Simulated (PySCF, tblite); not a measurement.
# CH₂AlLi: diradical character, part 2 of 4

tblite 0.8.0 and PySCF 2.14.0. Atoms count from 0. The steps go on from the part before.

## (8) Diradical character: PBE/def2-TZVP, geometry of multiplicity 3

The job: settings as JSON, then the geometry in Å.

```
{"job": {"kind": "bs", "xc": "PBE", "basis": "def2-TZVP", "rks": true, "grid": 1}, "charge": 0, "high_spin_multiplicity": 3}
C      1.121138    -0.006788    -0.007640
Li     3.031939    -0.005592    -0.009224
Al    -0.807541     0.002843    -0.007080
H     -1.656764     1.367094    -0.034307
H     -1.671529    -1.351853     0.023879
```

Method: PBE/def2-TZVP high-spin, broken-symmetry and restricted single points, gas phase.

Standard output:

```text
high-spin state, multiplicity 3
final grid: 21560 points
cycle   1  E = -288.9055880560  dE = -2.223e-02  |g| = 4.025e-02  |ddm| = 3.092e-01
cycle   2  E = -288.9037953611  dE =  1.793e-03  |g| = 6.436e-02  |ddm| = 1.258e-01
cycle   3  E = -288.9066375542  dE = -2.842e-03  |g| = 1.396e-02  |ddm| = 7.732e-02
cycle   4  E = -288.9067732174  dE = -1.357e-04  |g| = 3.675e-03  |ddm| = 2.033e-02
cycle   5  E = -288.9067830231  dE = -9.806e-06  |g| = 4.827e-04  |ddm| = 4.670e-03
cycle   6  E = -288.9067831284  dE = -1.053e-07  |g| = 1.697e-04  |ddm| = 6.191e-04
cycle   7  E = -288.9067831538  dE = -2.545e-08  |g| = 2.336e-05  |ddm| = 2.919e-04
cycle   8  E = -288.9067831544  dE = -5.591e-10  |g| = 7.841e-06  |ddm| = 4.884e-05
converged SCF energy = -288.9067831544

broken-symmetry state, M_S = 0, start: spins of the second site flipped
final grid: 21560 points
cycle   1  E = -288.8958123768  dE = -3.111e-03  |g| = 1.937e-02  |ddm| = 5.992e-02
cycle   2  E = -288.8948615486  dE =  9.508e-04  |g| = 4.173e-02  |ddm| = 5.924e-02
cycle   3  E = -288.8960957256  dE = -1.234e-03  |g| = 1.746e-03  |ddm| = 4.186e-02
cycle   4  E = -288.8960979690  dE = -2.243e-06  |g| = 9.740e-04  |ddm| = 3.831e-03
cycle   5  E = -288.8960992595  dE = -1.290e-06  |g| = 2.326e-04  |ddm| = 1.607e-03
cycle   6  E = -288.8960995199  dE = -2.604e-07  |g| = 2.105e-04  |ddm| = 8.214e-04
cycle   7  E = -288.8960995793  dE = -5.939e-08  |g| = 2.133e-04  |ddm| = 1.905e-04
cycle   8  E = -288.8960979710  dE =  1.608e-06  |g| = 1.265e-04  |ddm| = 6.636e-03
cycle   9  E = -288.8960973345  dE =  6.364e-07  |g| = 2.709e-05  |ddm| = 7.256e-03
cycle  10  E = -288.8960973336  dE =  8.893e-10  |g| = 1.076e-05  |ddm| = 3.510e-04
converged SCF energy = -288.8960973336

<S^2> high spin = 2.0048, broken symmetry = 1.0050
E(HS) - E(BS) = -2345.27 cm-1
J_noodleman = 2345.27 cm-1
J_unprojected = 1172.63 cm-1
J_yamaguchi = 2345.81 cm-1

restricted closed-shell singlet
final grid: 21560 points
cycle   1  E = -288.8313186325  dE =  4.211e-02  |g| = 1.627e-01  |ddm| = 1.174e+00
cycle   2  E = -288.8363862969  dE = -5.068e-03  |g| = 3.408e-01  |ddm| = 1.198e+00
cycle   3  E = -288.8741818949  dE = -3.780e-02  |g| = 1.123e-01  |ddm| = 3.467e-01
cycle   4  E = -288.8753827309  dE = -1.201e-03  |g| = 9.777e-02  |ddm| = 1.415e-01
cycle   5  E = -288.8783663473  dE = -2.984e-03  |g| = 4.062e-02  |ddm| = 6.491e-02
cycle   6  E = -288.8322345579  dE =  4.613e-02  |g| = 1.531e-01  |ddm| = 1.160e+00
cycle   7  E = -288.8322373434  dE = -2.786e-06  |g| = 1.531e-01  |ddm| = 4.408e-05
cycle   8  E = -288.8788951914  dE = -4.666e-02  |g| = 7.371e-03  |ddm| = 1.160e+00
cycle   9  E = -288.8528873914  dE =  2.601e-02  |g| = 1.121e-01  |ddm| = 9.187e-01
cycle  10  E = -288.8410819097  dE =  1.181e-02  |g| = 1.369e-01  |ddm| = 3.046e-01
cycle  11  E = -288.8763440417  dE = -3.526e-02  |g| = 3.205e-02  |ddm| = 9.006e-01
cycle  12  E = -288.8781957323  dE = -1.852e-03  |g| = 1.768e-02  |ddm| = 4.524e-01
cycle  13  E = -288.8786277123  dE = -4.320e-04  |g| = 1.148e-02  |ddm| = 5.636e-02
cycle  14  E = -288.8789016953  dE = -2.740e-04  |g| = 5.847e-03  |ddm| = 1.414e-01
cycle  15  E = -288.8333898926  dE =  4.551e-02  |g| = 1.506e-01  |ddm| = 1.142e+00
cycle  16  E = -288.8338143933  dE = -4.245e-04  |g| = 1.499e-01  |ddm| = 2.948e-02
cycle  17  E = -288.8783386448  dE = -4.452e-02  |g| = 1.549e-02  |ddm| = 1.110e+00
cycle  18  E = -288.8489955133  dE =  2.934e-02  |g| = 1.190e-01  |ddm| = 1.031e+00
cycle  19  E = -288.8539658573  dE = -4.970e-03  |g| = 1.075e-01  |ddm| = 1.222e-01
cycle  20  E = -288.8690685135  dE = -1.510e-02  |g| = 6.413e-02  |ddm| = 3.945e-01
cycle  21  E = -288.8789122764  dE = -9.844e-03  |g| = 4.884e-03  |ddm| = 6.023e-01
cycle  22  E = -288.8322998782  dE =  4.661e-02  |g| = 1.524e-01  |ddm| = 1.160e+00
cycle  23  E = -288.8337766404  dE = -1.477e-03  |g| = 1.493e-01  |ddm| = 1.965e-01
cycle  24  E = -288.8787774286  dE = -4.500e-02  |g| = 8.475e-03  |ddm| = 1.130e+00
cycle  25  E = -288.8323738414  dE =  4.640e-02  |g| = 1.517e-01  |ddm| = 1.157e+00
cycle  26  E = -288.8789115219  dE = -4.654e-02  |g| = 4.968e-03  |ddm| = 1.159e+00
cycle  27  E = -288.8786281239  dE =  2.834e-04  |g| = 1.137e-02  |ddm| = 7.256e-02
cycle  28  E = -288.8789223272  dE = -2.942e-04  |g| = 4.664e-03  |ddm| = 7.931e-02
cycle  29  E = -288.8321807708  dE =  4.674e-02  |g| = 1.541e-01  |ddm| = 1.160e+00
cycle  30  E = -288.8321148743  dE =  6.590e-05  |g| = 1.551e-01  |ddm| = 7.523e-03
cycle  31  E = -288.8320139452  dE =  1.009e-04  |g| = 1.559e-01  |ddm| = 4.430e-03
cycle  32  E = -288.8789190178  dE = -4.691e-02  |g| = 8.735e-03  |ddm| = 1.159e+00
cycle  33  E = -288.8323184844  dE =  4.660e-02  |g| = 1.525e-01  |ddm| = 1.159e+00
cycle  34  E = -288.8322465574  dE =  7.193e-05  |g| = 1.528e-01  |ddm| = 1.741e-02
cycle  35  E = -288.8789258314  dE = -4.668e-02  |g| = 4.673e-03  |ddm| = 1.160e+00
SCF not converged, last energy = -288.8789258314
restart with level shift 0.3
final grid: 21560 points
cycle   1  E = -288.8772780642  dE = -3.847e-03  |g| = 2.599e-02  |ddm| = 8.992e-02
cycle   2  E = -288.8781915653  dE = -9.135e-04  |g| = 1.684e-02  |ddm| = 3.892e-02
cycle   3  E = -288.8785854478  dE = -3.939e-04  |g| = 1.038e-02  |ddm| = 2.719e-02
cycle   4  E = -288.8787625410  dE = -1.771e-04  |g| = 6.909e-03  |ddm| = 1.806e-02
cycle   5  E = -288.8788520489  dE = -8.951e-05  |g| = 4.910e-03  |ddm| = 1.208e-02
cycle   6  E = -288.8788974999  dE = -4.545e-05  |g| = 3.583e-03  |ddm| = 8.445e-03
cycle   7  E = -288.8789197164  dE = -2.222e-05  |g| = 2.779e-03  |ddm| = 5.855e-03
cycle   8  E = -288.8789317541  dE = -1.204e-05  |g| = 2.154e-03  |ddm| = 3.924e-03
cycle   9  E = -288.8789383054  dE = -6.551e-06  |g| = 1.607e-03  |ddm| = 2.798e-03
cycle  10  E = -288.8789417817  dE = -3.476e-06  |g| = 1.269e-03  |ddm| = 1.979e-03
cycle  11  E = -288.8789437942  dE = -2.012e-06  |g| = 9.522e-04  |ddm| = 1.418e-03
cycle  12  E = -288.8789448680  dE = -1.074e-06  |g| = 7.434e-04  |ddm| = 1.039e-03
cycle  13  E = -288.8789454781  dE = -6.101e-07  |g| = 5.762e-04  |ddm| = 7.480e-04
cycle  14  E = -288.8789458262  dE = -3.481e-07  |g| = 4.469e-04  |ddm| = 5.467e-04
cycle  15  E = -288.8789460187  dE = -1.925e-07  |g| = 3.569e-04  |ddm| = 4.108e-04
cycle  16  E = -288.8789461306  dE = -1.119e-07  |g| = 2.840e-04  |ddm| = 3.029e-04
cycle  17  E = -288.8789461963  dE = -6.569e-08  |g| = 2.244e-04  |ddm| = 2.243e-04
cycle  18  E = -288.8789462358  dE = -3.953e-08  |g| = 1.700e-04  |ddm| = 1.681e-04
cycle  19  E = -288.8789462585  dE = -2.269e-08  |g| = 1.296e-04  |ddm| = 1.259e-04
cycle  20  E = -288.8789462714  dE = -1.289e-08  |g| = 1.008e-04  |ddm| = 9.468e-05
cycle  21  E = -288.8789462789  dE = -7.469e-09  |g| = 7.890e-05  |ddm| = 7.098e-05
level shift removed, Fock matrix diagonalised once more
converged SCF energy = -288.8789462789
```

It took 18 s on 1 thread of Arm Neoverse N1, shared host; peak memory 0.34 GiB.

In short:

```csv
quantity,value
J (Yamaguchi),2346 cm⁻¹
"low less high spin, projected",13.4 kcal/mol
closed shell less high spin (no spin gap: the broken-symmetry state lies far lower),17.5 kcal/mol
```

## (9) Diradical character: CASSCF and SC-NEVPT2/pcseg-1 (2,2), geometry of multiplicity 3

The job: settings as JSON, then the geometry in Å.

```
{"job": {"kind": "cas", "basis": "pcseg-1", "active": "magnetic", "x2c": false, "fc": false}, "charge": 0, "high_spin_multiplicity": 3}
C      1.121138    -0.006788    -0.007640
Li     3.031939    -0.005592    -0.009224
Al    -0.807541     0.002843    -0.007080
H     -1.656764     1.367094    -0.034307
H     -1.671529    -1.351853     0.023879
```

Method: CASSCF and SC-NEVPT2/pcseg-1 spin states, gas phase.

Standard output:

```text
start orbitals: natural orbitals of the high-spin HF determinant (converged)
active space: 2 electrons in 2 orbitals, 11 closed; orbitals optimised for multiplicities 3 1
macro   0  E = -288.2300292517  dE =  0.000e+00  |g| = 4.051e-02
macro   1  E = -288.2306587327  dE = -6.295e-04  |g| = 2.424e-02
macro   2  E = -288.2309289472  dE = -2.702e-04  |g| = 8.384e-03
macro   3  E = -288.2309399582  dE = -1.101e-05  |g| = 2.790e-03
macro   4  E = -288.2309419149  dE = -1.957e-06  |g| = 5.338e-04
macro   5  E = -288.2309419818  dE = -6.687e-08  |g| = 1.568e-04
CASSCF converged, mean energy = -288.2309419818
2S+1 = 3  root 0  E(CAS) = -288.24902057  E(NEVPT2) = -288.41198519  occupations 1.000 1.000
2S+1 = 1  root 0  E(CAS) = -288.21286339  E(NEVPT2) = -288.38085740  occupations 1.625 0.375
2S+1 = 1  root 1  E(CAS) = -288.20845343  E(NEVPT2) = -288.37452409  occupations 1.000 1.000
2S+1 = 1  root 2  E(CAS) = -288.16091250  E(NEVPT2) = -288.33593803  occupations 1.625 0.375
D(spin-spin) = 0.4796 cm-1, E/D = 0.014
D(spin-orbit) = 0.0315 cm-1, D(total) = 0.5111 cm-1, E/D = 0.013
```

Run time: 1.1 s. Hardware: 1 thread of Arm Neoverse N1, shared host; peak memory 0.34 GiB.

In short:

```csv
quantity,value
J (CASSCF),3968 cm⁻¹
J (NEVPT2),3416 cm⁻¹
low less high spin (NEVPT2),19.5 kcal/mol
diradical index y0,0.38
zero-field D,0.511 cm⁻¹
```

## (10) Diradical character: PBE/6-311G**, geometry of multiplicity 3

The job: settings as JSON, then the geometry in Å.

```
{"job": {"kind": "bs", "xc": "PBE", "basis": "6-311G**", "rks": true, "grid": 1, "x2c": false}, "charge": 0, "high_spin_multiplicity": 3}
C      1.121138    -0.006788    -0.007640
Li     3.031939    -0.005592    -0.009224
Al    -0.807541     0.002843    -0.007080
H     -1.656764     1.367094    -0.034307
H     -1.671529    -1.351853     0.023879
```

With the program's defaults for keys left out, this is: PBE/6-311G** high-spin, broken-symmetry and restricted single points, gas phase.

Standard output:

```text
high-spin state, multiplicity 3
final grid: 21560 points
cycle   1  E = -288.8470555176  dE = -1.201e-01  |g| = 2.698e-01  |ddm| = 1.268e+00
cycle   2  E = -288.5831451171  dE =  2.639e-01  |g| = 6.015e-01  |ddm| = 9.765e-01
cycle   3  E = -288.8920157272  dE = -3.089e-01  |g| = 8.594e-02  |ddm| = 8.122e-01
cycle   4  E = -288.8982412226  dE = -6.225e-03  |g| = 1.901e-02  |ddm| = 1.289e-01
cycle   5  E = -288.8985198671  dE = -2.786e-04  |g| = 9.943e-04  |ddm| = 2.625e-02
cycle   6  E = -288.8985205136  dE = -6.464e-07  |g| = 3.627e-04  |ddm| = 1.786e-03
cycle   7  E = -288.8985206002  dE = -8.661e-08  |g| = 1.299e-04  |ddm| = 7.212e-04
cycle   8  E = -288.8985206178  dE = -1.760e-08  |g| = 3.316e-05  |ddm| = 2.997e-04
cycle   9  E = -288.8985206190  dE = -1.204e-09  |g| = 5.134e-06  |ddm| = 7.324e-05
converged SCF energy = -288.8985206190

broken-symmetry state, M_S = 0, start: spins of the second site flipped
final grid: 21560 points
cycle   1  E = -288.8867799043  dE = -2.024e-03  |g| = 1.867e-02  |ddm| = 6.412e-02
cycle   2  E = -288.8857076905  dE =  1.072e-03  |g| = 4.304e-02  |ddm| = 6.432e-02
cycle   3  E = -288.8870474950  dE = -1.340e-03  |g| = 1.117e-03  |ddm| = 4.534e-02
cycle   4  E = -288.8870492497  dE = -1.755e-06  |g| = 7.466e-04  |ddm| = 3.738e-03
cycle   5  E = -288.8870504638  dE = -1.214e-06  |g| = 3.167e-04  |ddm| = 1.837e-03
cycle   6  E = -288.8870511816  dE = -7.178e-07  |g| = 3.019e-04  |ddm| = 1.473e-03
cycle   7  E = -288.8870507737  dE =  4.079e-07  |g| = 2.906e-04  |ddm| = 8.549e-04
cycle   8  E = -288.8870460684  dE =  4.705e-06  |g| = 1.303e-04  |ddm| = 1.536e-02
cycle   9  E = -288.8870456117  dE =  4.567e-07  |g| = 3.167e-05  |ddm| = 6.251e-03
cycle  10  E = -288.8870456110  dE =  6.860e-10  |g| = 2.220e-05  |ddm| = 3.162e-04
converged SCF energy = -288.8870456110

<S^2> high spin = 2.0044, broken symmetry = 1.0033
E(HS) - E(BS) = -2518.47 cm-1
J_noodleman = 2518.47 cm-1
J_unprojected = 1259.24 cm-1
J_yamaguchi = 2515.66 cm-1

restricted closed-shell singlet
final grid: 21560 points
cycle   1  E = -288.8242229267  dE =  4.174e-02  |g| = 1.412e-01  |ddm| = 1.239e+00
cycle   2  E = -288.8267076851  dE = -2.485e-03  |g| = 3.448e-01  |ddm| = 1.252e+00
cycle   3  E = -288.8675047618  dE = -4.080e-02  |g| = 9.307e-02  |ddm| = 3.322e-01
cycle   4  E = -288.8675068689  dE = -2.107e-06  |g| = 9.653e-02  |ddm| = 1.295e-01
cycle   5  E = -288.8703604613  dE = -2.854e-03  |g| = 4.429e-02  |ddm| = 6.128e-02
cycle   6  E = -288.8246898238  dE =  4.567e-02  |g| = 1.349e-01  |ddm| = 1.222e+00
cycle   7  E = -288.8246501948  dE =  3.963e-05  |g| = 1.353e-01  |ddm| = 6.336e-04
cycle   8  E = -288.8710591539  dE = -4.641e-02  |g| = 6.450e-03  |ddm| = 1.223e+00
cycle   9  E = -288.8293627097  dE =  4.170e-02  |g| = 1.281e-01  |ddm| = 1.172e+00
cycle  10  E = -288.8248666647  dE =  4.496e-03  |g| = 1.371e-01  |ddm| = 2.462e-01
cycle  11  E = -288.8247334839  dE =  1.332e-04  |g| = 1.389e-01  |ddm| = 7.926e-03
cycle  12  E = -288.8249350498  dE = -2.016e-04  |g| = 1.384e-01  |ddm| = 1.845e-02
cycle  13  E = -288.8259318077  dE = -9.968e-04  |g| = 1.346e-01  |ddm| = 5.558e-02
cycle  14  E = -288.8247475802  dE =  1.184e-03  |g| = 1.387e-01  |ddm| = 7.696e-02
cycle  15  E = -288.8243549797  dE =  3.926e-04  |g| = 1.408e-01  |ddm| = 2.335e-02
cycle  16  E = -288.8240907195  dE =  2.643e-04  |g| = 1.424e-01  |ddm| = 1.706e-02
cycle  17  E = -288.8644305242  dE = -4.034e-02  |g| = 1.274e-01  |ddm| = 1.236e+00
cycle  18  E = -288.8677997364  dE = -3.369e-03  |g| = 8.901e-02  |ddm| = 6.909e-02
cycle  19  E = -288.8707872349  dE = -2.987e-03  |g| = 2.547e-02  |ddm| = 1.014e-01
cycle  20  E = -288.8238248079  dE =  4.696e-02  |g| = 1.441e-01  |ddm| = 1.215e+00
cycle  21  E = -288.8657309096  dE = -4.191e-02  |g| = 3.783e-02  |ddm| = 1.106e+00
cycle  22  E = -288.8705881872  dE = -4.857e-03  |g| = 2.431e-02  |ddm| = 5.456e-01
cycle  23  E = -288.8674748041  dE =  3.113e-03  |g| = 2.858e-02  |ddm| = 2.750e-01
cycle  24  E = -288.8707775498  dE = -3.303e-03  |g| = 9.713e-03  |ddm| = 2.696e-01
cycle  25  E = -288.8247868724  dE =  4.599e-02  |g| = 1.349e-01  |ddm| = 1.222e+00
cycle  26  E = -288.8253206787  dE = -5.338e-04  |g| = 1.334e-01  |ddm| = 6.499e-02
cycle  27  E = -288.8326879671  dE = -7.367e-03  |g| = 1.200e-01  |ddm| = 3.450e-01
cycle  28  E = -288.8255727147  dE =  7.115e-03  |g| = 1.343e-01  |ddm| = 3.073e-01
cycle  29  E = -288.8702129197  dE = -4.464e-02  |g| = 1.364e-02  |ddm| = 1.172e+00
cycle  30  E = -288.8281637156  dE =  4.205e-02  |g| = 1.280e-01  |ddm| = 1.215e+00
cycle  31  E = -288.8271641449  dE =  9.996e-04  |g| = 1.294e-01  |ddm| = 5.193e-02
cycle  32  E = -288.8702204753  dE = -4.306e-02  |g| = 1.380e-02  |ddm| = 1.144e+00
cycle  33  E = -288.8703799210  dE = -1.594e-04  |g| = 1.251e-02  |ddm| = 1.808e-02
cycle  34  E = -288.8692901674  dE =  1.090e-03  |g| = 1.937e-02  |ddm| = 1.006e-01
cycle  35  E = -288.8247114015  dE =  4.458e-02  |g| = 1.351e-01  |ddm| = 1.201e+00
SCF not converged, last energy = -288.8247114015
restart with level shift 0.3
final grid: 21560 points
cycle   1  E = -288.8693303244  dE = -3.365e-03  |g| = 2.637e-02  |ddm| = 9.101e-02
cycle   2  E = -288.8702897726  dE = -9.594e-04  |g| = 1.733e-02  |ddm| = 4.260e-02
cycle   3  E = -288.8707080239  dE = -4.183e-04  |g| = 1.057e-02  |ddm| = 2.861e-02
cycle   4  E = -288.8708935483  dE = -1.855e-04  |g| = 7.106e-03  |ddm| = 1.719e-02
cycle   5  E = -288.8709874168  dE = -9.387e-05  |g| = 5.055e-03  |ddm| = 1.128e-02
cycle   6  E = -288.8710352405  dE = -4.782e-05  |g| = 3.660e-03  |ddm| = 7.669e-03
cycle   7  E = -288.8710582989  dE = -2.306e-05  |g| = 2.845e-03  |ddm| = 5.499e-03
cycle   8  E = -288.8710708151  dE = -1.252e-05  |g| = 2.237e-03  |ddm| = 3.684e-03
cycle   9  E = -288.8710776603  dE = -6.845e-06  |g| = 1.668e-03  |ddm| = 2.653e-03
cycle  10  E = -288.8710813574  dE = -3.697e-06  |g| = 1.289e-03  |ddm| = 1.911e-03
cycle  11  E = -288.8710834185  dE = -2.061e-06  |g| = 9.851e-04  |ddm| = 1.396e-03
cycle  12  E = -288.8710845720  dE = -1.153e-06  |g| = 7.584e-04  |ddm| = 1.008e-03
cycle  13  E = -288.8710851965  dE = -6.244e-07  |g| = 6.023e-04  |ddm| = 7.536e-04
cycle  14  E = -288.8710855533  dE = -3.569e-07  |g| = 4.828e-04  |ddm| = 5.526e-04
cycle  15  E = -288.8710857646  dE = -2.113e-07  |g| = 3.777e-04  |ddm| = 4.075e-04
cycle  16  E = -288.8710858864  dE = -1.218e-07  |g| = 2.954e-04  |ddm| = 3.034e-04
cycle  17  E = -288.8710859582  dE = -7.174e-08  |g| = 2.271e-04  |ddm| = 2.282e-04
cycle  18  E = -288.8710859997  dE = -4.153e-08  |g| = 1.741e-04  |ddm| = 1.720e-04
cycle  19  E = -288.8710860239  dE = -2.424e-08  |g| = 1.323e-04  |ddm| = 1.294e-04
cycle  20  E = -288.8710860374  dE = -1.351e-08  |g| = 1.035e-04  |ddm| = 9.730e-05
cycle  21  E = -288.8710860453  dE = -7.812e-09  |g| = 8.175e-05  |ddm| = 7.313e-05
level shift removed, Fock matrix diagonalised once more
converged SCF energy = -288.8710860453
```

Wall time 14 s (1 thread of Arm Neoverse N1, shared host); peak memory 0.34 GiB.

From this job:

```csv
quantity,value
J (Yamaguchi),2516 cm⁻¹
"low less high spin, projected",14.4 kcal/mol
closed shell less high spin (no spin gap: the broken-symmetry state lies far lower),17.2 kcal/mol
```

## (11) Diradical character: CASSCF and SC-NEVPT2/def2-TZVP (2,2), geometry of multiplicity 1

The job: settings as JSON, then the geometry in Å.

```
{"job": {"kind": "cas", "basis": "def2-TZVP", "active": "magnetic"}, "charge": 0, "high_spin_multiplicity": 3}
C      1.119439    -0.006434    -0.007056
Li     3.028857    -0.004692    -0.010008
Al    -0.807767     0.001783    -0.004927
H     -1.652499     1.368368    -0.035480
H     -1.670787    -1.353321     0.023100
```

Method: CASSCF and SC-NEVPT2/def2-TZVP spin states, gas phase.

Standard output:

```text
start orbitals: natural orbitals of the high-spin HF determinant (converged)
active space: 2 electrons in 2 orbitals, 11 closed; orbitals optimised for multiplicities 3 1
macro   0  E = -288.2882646310  dE =  0.000e+00  |g| = 8.199e-02
macro   1  E = -288.2893170411  dE = -1.052e-03  |g| = 2.569e-02
macro   2  E = -288.2895621702  dE = -2.451e-04  |g| = 1.348e-02
macro   3  E = -288.2895974470  dE = -3.528e-05  |g| = 6.320e-03
macro   4  E = -288.2896028515  dE = -5.405e-06  |g| = 1.266e-03
macro   5  E = -288.2896031250  dE = -2.735e-07  |g| = 3.628e-04
macro   6  E = -288.2896031554  dE = -3.037e-08  |g| = 1.161e-04
CASSCF converged, mean energy = -288.2896031554
2S+1 = 3  root 0  E(CAS) = -288.30739900  E(NEVPT2) = -288.53205319  occupations 1.000 1.000
2S+1 = 1  root 0  E(CAS) = -288.27180731  E(NEVPT2) = -288.50432413  occupations 1.613 0.387
2S+1 = 1  root 1  E(CAS) = -288.26530369  E(NEVPT2) = -288.49846370  occupations 1.000 1.000
2S+1 = 1  root 2  E(CAS) = -288.21851006  E(NEVPT2) = -288.45734002  occupations 1.613 0.387
D(spin-spin) = 0.4759 cm-1, E/D = 0.012
D(spin-orbit) = 0.0328 cm-1, D(total) = 0.5087 cm-1, E/D = 0.011
```

Wall time 2.8 s (1 thread of Arm Neoverse N1, shared host); peak memory 0.35 GiB.

From this job:

```csv
quantity,value
J (CASSCF),3906 cm⁻¹
J (NEVPT2),3043 cm⁻¹
low less high spin (NEVPT2),17.4 kcal/mol
diradical index y0,0.39
zero-field D,0.509 cm⁻¹
```

[end of part 2 of 4]
